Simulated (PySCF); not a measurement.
SMILES c1cc[o+]cc1, [C5H5O]+, charge +1

Geometry (Å), atoms numbered from 1 in this order:
```xyz
11

C    -0.384    1.120    0.022
C    -1.293    0.067    0.026
C    -0.803   -1.208   -0.003
O     0.495   -1.440   -0.034
C     1.377   -0.459   -0.040
C     0.980    0.849   -0.011
H    -0.736    2.145    0.044
H    -2.363    0.228    0.052
H    -1.390   -2.118   -0.003
H     2.398   -0.815   -0.066
H     1.725    1.634   -0.016
```

Total charge +1.

Computed with quadratic response CAM-B3LYP/def2-TZVPD first hyperpolarisability, Taylor convention, gas phase in PySCF. Geometry: PBE0-D3(BJ)/def2-TZVP.

(1) What is the first hyperpolarisability, and how does it disperse?

(2) Which lowest excitations and polarisabilities go with it?

Results:

(1) In au, Taylor convention; the vector part is βᵢ = ⅓ Σⱼ (βᵢⱼⱼ + βⱼᵢⱼ + βⱼⱼᵢ):
| process | λ (nm) | β vector norm | β HRS | depolarisation ratio |
| --- | --- | --- | --- | --- |
| static β(0;0,0) | ∞ | 39.5 | 17.6 | 4.07 |
| second harmonic β(−2ω;ω,ω) | 1907 | 41.0 | 18.4 | 3.95 |
| Pockels β(−ω;ω,0) | 1907 | 40.0 | – | – |
| second harmonic β(−2ω;ω,ω) | 1064 | 45.0 | 20.8 | 3.73 |
| Pockels β(−ω;ω,0) | 1064 | 41.1 | – | – |

(2) S1 5.31 eV (f = 0.143); S2 6.20 eV (f = 0.003); S3 6.47 eV (f = 0.010); isotropic α 52.3 au static, 52.5 au at 1907 nm, 52.9 au at 1064 nm, 53.0 au at 953.5 nm, 54.8 au at 532 nm.

The PySCF run behind this (11 atoms in its input) took 30 s (wall time) on one thread of Arm Neoverse V2, with a peak memory of 0.92 GiB. The host was shared, so the time is rough.
